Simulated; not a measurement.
Atom: selenium atom, Se (charge 0, triplet).

Basis-set convergence of Hartree-Fock and CCSD correlation energies (hartree) with the program. Cores are frozen in the correlated levels unless marked. UHF or UKS for open shells. No spin-orbit coupling. Frozen are the shells of the preceding noble gas and the d and f shells that filled before the atom's block. No relativistic terms.

```
basis    functions        E(HF)  E(corr, CCSD)
-------  ---------  -----------  -------------
cc-pVDZ         27  -2399.79713       -0.08711
cc-pVTZ         43  -2399.87209       -0.11870
cc-pVQZ         68  -2399.87500       -0.12750
cc-pV5Z        104  -2399.87534       -0.13052
```

Extrapolating the two largest sets (X = 4 and 5) as X^-3: E(corr) = (125·(-0.13052) - 64·(-0.12750))/61 = -0.1337 Eh, an estimate of the basis-set limit. The largest set recovers 97.6 % of it, the smallest 65.2 %.
